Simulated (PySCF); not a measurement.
C4H11P.
Bonds: C1–C2, C2–P3, P3–C4, C4–C5. Hydrogens: H6, H7, H8 on C1; H9, H10 on C2; H11 on P3; H12, H13 on C4; H14, H15, H16 on C5.

Method: PBE0-D3(BJ)/def2-SVP geometry optimisation, gas phase (PySCF 2.14.0); density fitting, grid level 1; the optimiser is geomeTRIC in internal coordinates, started from a GFN2-xTB structure with every atom displaced at random (about 0.01 Å).

Step 0: E = -13601.7256 eV
```
atom  x, y, z in Å  |  force x, y, z in eV/Å
C1      2.7255    0.2088   -0.3975   -1.636   1.113  -0.475
C2      1.3439   -0.4626   -0.3586    0.943   0.540   1.124
P3      0.1286    0.4586    0.7262    0.878  -0.602   0.437
C4     -1.3639   -0.4519    0.2311   -1.735   0.151   0.043
C5     -2.6525    0.2363    0.7380    1.327  -0.169   0.769
H6      3.1141    0.3339    0.5980    0.467  -0.015   0.769
H7      3.4136   -0.3376   -1.0111    0.718  -0.552  -0.486
H8      2.6275    1.2379   -0.8312    0.147  -0.526   0.176
H9      0.9334   -0.5492   -1.3447   -0.384  -0.222  -0.989
H10     1.4571   -1.4664    0.0709   -0.139  -0.212  -0.008
H11    -0.0502    1.5269   -0.1469   -0.105   0.780  -0.513
H12    -1.3241   -1.4583    0.6697    0.157  -0.176  -0.084
H13    -1.4615   -0.5423   -0.8636    0.270  -0.200  -0.006
H14    -2.6325    0.3411    1.8387   -0.009   0.007  -0.128
H15    -2.7378    1.2311    0.3248   -0.109   0.684  -0.293
H16    -3.5400   -0.3086    0.4850   -0.790  -0.599  -0.337
```

**Question.** Estimate the geometry and energy of step 1. (The exact step hangs on the optimiser's Hessian estimate; all steps are aligned on step 0, rigid shifts and turns removed.)

**Answer.** E = -13601.8806 eV, largest force 0.396 eV/Å
```
atom  x, y, z in Å  |  force x, y, z in eV/Å
C1      2.7221    0.2416   -0.3994    0.251  -0.128   0.050
C2      1.3835   -0.4729   -0.3590   -0.290  -0.062  -0.261
P3      0.1438    0.4089    0.7189   -0.063   0.173  -0.123
C4     -1.4359   -0.4623    0.2293    0.225   0.022   0.060
C5     -2.6667    0.2508    0.7607   -0.252   0.014  -0.154
H6      3.1381    0.3728    0.6158   -0.026  -0.013  -0.117
H7      3.4622   -0.3238   -0.9980   -0.128   0.096   0.118
H8      2.6306    1.2405   -0.8499   -0.010   0.062  -0.021
H9      0.9691   -0.5933   -1.3821    0.114  -0.002   0.208
H10     1.4947   -1.4893    0.0566    0.029   0.016   0.007
H11    -0.0246    1.5555   -0.1425    0.010  -0.165   0.145
H12    -1.3708   -1.4793    0.6519   -0.006  -0.013   0.000
H13    -1.4784   -0.5751   -0.8647   -0.041  -0.011  -0.066
H14    -2.6360    0.3510    1.8548    0.010   0.000   0.068
H15    -2.7570    1.2672    0.3387    0.012  -0.068   0.032
H16    -3.5935   -0.2947    0.4978    0.164   0.080   0.054
```

The energy changes by -0.1550 eV. The first-order estimate −F·Δx gives -0.3753 eV and the mean of the old and new forces, exact on a quadratic surface, -0.1575 eV. The step makes an angle of 63° with the force vector and moves no atom by more than 0.073 Å.

The cost below is that of the whole optimisation. On one thread, Arm Neoverse V1 (aarch64), shared host with 32 logical CPUs at a one-minute load of 9.3, this took 30 s wall and 0.50 GiB of memory at its peak.
